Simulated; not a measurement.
Input file:

```yaml
crystal:
  periodic: [false, false, false]
  atoms:
    - {symbol: Si, position_ang: [0.000000, 0.000000, 0.000000]}
    - {symbol: Al, position_ang: [0.000000, 0.000000, 3.079000]}
basis:
  gaussian: {orbitals: STO-3G}
total_charge: 1
correlation: {method: fic_nevpt4_sd, electrons: all, active_space: {window: {electrons: 2, orbitals: 2}, states: [{multiplicity: 1, weights: [1, 1, 0.5, 1]}, {multiplicity: 3, weights: [1]}]}}
scf: {lower_state_search: off}
```

```sh
$ dft run in.yaml --threads 1 --pin off --events-out ev --progress --plain --max-ram 2393MiB
```

Log:

```
these checks for a lower state are left out or cut short: stability, starts, cluster_reference, orbital_swaps, neighbouring_geometries, increment
276 factors; integrals over basis functions are off by at most 2.7e-8 eV
mean field evaluation 1: about -14267.5680 eV, gradient 4.3e0 eV
mean field evaluation 2: about -14267.5747 eV, gradient 4.2e0 eV
mean field evaluation 4: about -14267.6777 eV, gradient 1.1e-1 eV
mean field evaluation 8: about -14267.6777 eV, gradient 7.8e-6 eV
mean field -14267.67770312 eV, -524.3274846102 hartree, gradient 7.8e-6 eV, S^2 0.000000; 0 other end points of the search recorded, 0 dependent functions left out
reference -14267.67770312 eV, -524.3274846102 hartree; 13, 13 occupied and 5, 5 virtual orbitals, 276 factors
Error: 4 states are sought, and the space of determinants holds 3 states of this symmetry and spin
```

The run gave no result to rely on (stopped by an error).

Ran on 1 thread of AMD EPYC 7B13, shared host: 0.09 s wall, 0.08 GiB peak host memory.
